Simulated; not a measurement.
System: 1-fluorobutane, C4H9F (charge 0, singlet). SMILES: C(CC)CF
Coordinates optimised at B3LYP-D3(BJ)/def2-TZVP:
```
C
H 1 1.0944
H 1 1.0961 2 106.55
C 1 1.5115 2 108.74 3 -115.71
H 4 1.0921 1 111.64 2 59.42
H 4 1.0935 5 109.17 1 -123.81
F 4 1.4014 5 107.03 6 -115.40
C 1 1.5271 2 110.04 3 119.12
H 8 1.0923 1 108.99 2 65.26
H 8 1.0951 9 106.38 1 -117.47
C 8 1.5255 9 109.83 10 -118.63
H 11 1.0912 8 111.36 9 58.40
H 11 1.0926 12 107.71 8 121.97
H 11 1.0929 12 107.75 13 115.79
```


Wanted: enthalpy of formation at 298 K (from the atomisation energy, B3LYP-D3(BJ)/def2-TZVP harmonic zero-point and thermal terms from the program, and the atoms' enthalpies of formation in the G2/97 table; no spin-orbit terms, and no core term in the frozen-core levels), in kJ/mol. Correlated levels leave the core frozen unless marked. UHF or UKS for open shells. No spin-orbit coupling. Non-relativistic. The coupled-cluster limit lacks core correlation, which all-electron functionals hold. Basis-set limits of correlation are two-point, X^-3; Hartree-Fock from the larger set.

```tsv
level	program	enthalpy of formation at 298 K (kJ/mol)	minus last row
PBE-D4/def2-TZVPD	unnamed code + dftd4	-407.1	-101.3
BHLYP-D4/def2-TZVPD	unnamed code + dftd4	-177.5	128.3
HSE06-D4/def2-TZVPD	unnamed code + dftd4	-339.3	-33.5
CAM-B3LYP-D4/def2-TZVPD	unnamed code + dftd4	-336.2	-30.4
MP2/STO-3G	unnamed code	-381.5	-75.7
RI-MP2/aug-cc-pVTZ	unnamed code	-274.6	31.2
SCS-MP2/6-31G*	unnamed code	119.0	424.8
CCSD(T)/aug-cc-pVDZ	unnamed code	6.3	312.1
CCSD(T) with core electrons/cc-pwCVTZ	unnamed code	-215.2	90.6
CCSD(T)/CBS(cc-pVTZ,cc-pVQZ)	unnamed code	-305.8	0.0
```
